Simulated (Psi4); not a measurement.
# UB2PLYP/cc-pCVQZ (density fitting, density fitting for correlation, sweep point 7) run of CH2BF (SMILES B[C]F)

What is the vertical ionisation energy of CH2BF at UB2PLYP/cc-pCVQZ (density fitting, density fitting for correlation, sweep point 7)? 

The calculation is run with Psi4 1.11.

## Step 1: Starting point

The species is CH2BF (5 atoms), meant as a triplet with charge 0. As SMILES, `B[C]F`. The shape is that of a GFN2-xTB optimisation.

Bond lengths: B1–C2 1.475 Å, C2–F3 1.312 Å, B1–H4 1.167 Å, B1–H5 1.176 Å. Angles: B1–C2–F3 134.8°, C2–B1–H4 120.2°, C2–B1–H5 118.7°, H4–B1–H5 121.1°.

## Step 2: The energy at UB2PLYP/cc-pCVQZ (density fitting, density fitting for correlation, sweep point 7)

File ch2bf.dat:

```
memory 1600 mb

molecule molecule1 {
  0 3
  B     -0.505570    -0.250120    -0.120900
  C      0.899880     0.179790    -0.245440
  F      1.716060     0.896670     0.490070
  H     -0.994750    -0.904870    -0.953460
  H     -1.115610     0.078530     0.829720
  symmetry c1
}

set {
  reference uks
  puream true
  scf_type df
  dft_radial_points 99
  dft_spherical_points 590
  num_frozen_docc 0
  maxiter 150
}

energy_value, wavefunction = energy("b2plyp/cc-pCVQZ", return_wfn=True)
```

Started as:

```sh
psi4 ch2bf.dat ch2bf.out -n 1
```

ch2bf.out:

```text
[...]
  Running in c1 symmetry.
[...]
  Nuclear repulsion =   52.288590755572180
[...]
  Multiplicity = 3
[...]
  Nalpha       = 12
  Nbeta        = 10
[...]
    Number of basis functions: 312
[...]
   @DF-UKS iter   1:  -163.57840411971057   -6.95591e-01   1.12540e-03 DIIS/ADIIS
[...]
   @DF-UKS iter   9:  -163.66154303783185   -1.48659e-07   2.64530e-07 DIIS
[...]
   @S^2 Observed:                2.006979240E+00
[...]
    Orbital Energies [Eh]
    ---------------------
    Alpha Occupied:
       1A    -25.424658     2A    -10.742795     3A     -7.116878
       4A     -1.454560     5A     -0.825975     6A     -0.675389
       7A     -0.622860     8A     -0.617314     9A     -0.513247
      10A     -0.444212    11A     -0.333277    12A     -0.332811
    Alpha Virtual:
      13A      0.027289    14A      0.084875    15A      0.121775
      16A      0.125419    17A      0.144863    18A      0.162631
      19A      0.179244    20A      0.217921    21A      0.283570
      22A      0.292228    23A      0.295504    24A      0.313815
      25A      0.359666    26A      0.381410    27A      0.427962
[...]
  @DF-UKS Final Energy:  -163.66154303783185
   => Energetics <=
    Nuclear Repulsion Energy =             52.2885907555721801
    One-Electron Energy =                -327.5636920989263672
    Two-Electron Energy =                 121.4890788896506848
    DFT Exchange-Correlation Energy =      -9.8755205841282958
    Empirical Dispersion Energy =           0.0000000000000000
    VV10 Nonlocal Energy =                  0.0000000000000000
    Total Energy =                       -163.6615430378318479
[...]
 Multipole Moments:
 ------------------------------------------------------------------------------------
     Multipole            Electronic (a.u.)      Nuclear  (a.u.)        Total (a.u.)
 ------------------------------------------------------------------------------------
 L = 1.  Multiply by 2.5417464519 to convert [e a0] to [Debye]
 Dipole X            :          3.0068466           -3.0972092           -0.0903626
 Dipole Y            :          1.3167558           -1.3741937           -0.0574378
 Dipole Z            :          0.4166990           -0.4605538           -0.0438549
 Magnitude           :                                                    0.1157055
[...]
```

Run time: 71 s. Hardware: 1 thread of Intel Xeon Platinum 8259CL at 2.50GHz (Skylake/Cascade Lake), shared host; peak memory 1.4 GiB.

## Step 3: The doublet cation, same level

File calc.dat:

```
memory 1600 MB

molecule {
  1 2
  B     -0.505570    -0.250120    -0.120900
  C      0.899880     0.179790    -0.245440
  F      1.716060     0.896670     0.490070
  H     -0.994750    -0.904870    -0.953460
  H     -1.115610     0.078530     0.829720
  units angstrom
  symmetry c1
}

set basis cc-pCVQZ
set reference uks
set puream true
set scf_type df
set dft_radial_points 99
set dft_spherical_points 590
set num_frozen_docc 0
set maxiter 150

e = energy("b2plyp")
```

Started as:

```sh
psi4 -i calc.dat -o calc.out -n 1
```

calc.out:

```text
[...]
  Running in c1 symmetry.
[...]
  Nuclear repulsion =   52.288590755572180
[...]
  Multiplicity = 2
[...]
  Nalpha       = 11
  Nbeta        = 10
[...]
    Number of basis functions: 312
[...]
   @DF-UKS iter   1:  -163.15910787770903   -2.76294e-01   1.32072e-03 ADIIS/DIIS
[...]
   @DF-UKS iter  11:  -163.28453529849509   -3.57645e-07   4.69086e-07 DIIS
[...]
   @S^2 Observed:                7.645567224E-01
[...]
    Orbital Energies [Eh]
    ---------------------
    Alpha Occupied:
       1A    -25.759466     2A    -11.141138     3A     -7.420981
       4A     -1.766028     5A     -1.132874     6A     -0.974487
       7A     -0.936609     8A     -0.902254     9A     -0.773760
      10A     -0.700065    11A     -0.662908
    Alpha Virtual:
      12A     -0.418024    13A     -0.227680    14A     -0.139228
      15A     -0.089910    16A     -0.057612    17A     -0.050714
      18A     -0.031592    19A     -0.021990    20A      0.016077
      21A      0.059414    22A      0.060520    23A      0.073827
      24A      0.099428    25A      0.142470    26A      0.177568
[...]
  @DF-UKS Final Energy:  -163.28453529849509
   => Energetics <=
    Nuclear Repulsion Energy =             52.2885907555721801
    One-Electron Energy =                -320.6479826643029583
    Two-Electron Energy =                 114.7607628245703495
    DFT Exchange-Correlation Energy =      -9.6859062143346346
    Empirical Dispersion Energy =           0.0000000000000000
    VV10 Nonlocal Energy =                  0.0000000000000000
    Total Energy =                       -163.2845352984950864
[...]
 Multipole Moments:
 ------------------------------------------------------------------------------------
     Multipole            Electronic (a.u.)      Nuclear  (a.u.)        Total (a.u.)
 ------------------------------------------------------------------------------------
 L = 1.  Multiply by 2.5417464519 to convert [e a0] to [Debye]
 Dipole X            :          2.3047995           -3.0972092           -0.7924097
 Dipole Y            :          0.8181324           -1.3741937           -0.5560612
 Dipole Z            :         -0.0148338           -0.4605538           -0.4753876
 Magnitude           :                                                    1.0784760
[...]
```

Wall time 84 s (1 thread of Intel Xeon Platinum 8259CL at 2.50GHz (Skylake/Cascade Lake), shared host); peak memory 1.4 GiB.

## Step 4: Outcome

Level: UB2PLYP/cc-pCVQZ (density fitting, density fitting for correlation, sweep point 7).

| quantity | value |
| --- | --- |
| triplet CH2BF: total energy | -163.86724 Eh |
| triplet CH2BF: HOMO energy (SCF part's orbitals) (highest over α and β) | -9.06 eV |
| triplet CH2BF: LUMO energy (SCF part's orbitals) (lowest over α and β) | -2.03 eV |
| triplet CH2BF: ⟨S²⟩ | 2.007 |
| doublet cation: total energy | -163.49323 Eh |
| doublet cation: HOMO energy (SCF part's orbitals) (highest over α and β) | -18.04 eV |
| doublet cation: LUMO energy (SCF part's orbitals) (lowest over α and β) | -11.38 eV |
| doublet cation: ⟨S²⟩ | 0.765 |
| vertical ionisation energy (to the doublet cation) | 10.177 eV |

In words: Removing an electron at fixed nuclei costs 10.18 eV (235 kcal/mol).
